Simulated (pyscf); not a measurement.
O=Os(=O)(OH)–OH [singlet] → O=Os(=O)(=O)=O + H₂, an elimination (singlet surface; H–O, H–O broken, H–H formed). PySCF, gas phase, ωB97X-D3(BJ)/def2-SVP geometries. Energies in kcal/mol from the reactant's lowest minimum found.

Small-basis levels: PySCF, no dispersion term, spherical d functions. 

**Question.** Quick B3LYP/LANL2DZ single points give ΔE‡ = 61.9 kcal/mol and ΔE = +49.3 kcal/mol. What does ωB97M-D3(BJ)/def2-TZVP give, and how far is the quick result from it?

**Answer.** ωB97M-D3(BJ)/def2-TZVP gives ΔE‡ = 68.6 kcal/mol and ΔE = +45.7 kcal/mol. B3LYP/LANL2DZ lies 6.7 kcal/mol under it in the barrier and 3.6 kcal/mol over it in the reaction energy, so on this step it does not hold to within 3.0 kcal/mol. ωB97M-D3(BJ)/def2-TZVP has limits of its own. On the reactant side the descent ends in a point that may be a rotor saddle (no frequency run), 5.0 kcal/mol over the lowest minimum found and 61.4 kcal/mol under the saddle at ωB97X-D3(BJ)/def2-TZVP. At ωB97X-D3(BJ)/def2-TZVP the barrier from the zero used here is 66.4 kcal/mol. One saddle was located; it need not be the lowest between these sides. In the def2 sets elements past Kr carry core potentials, without spin-orbit coupling.
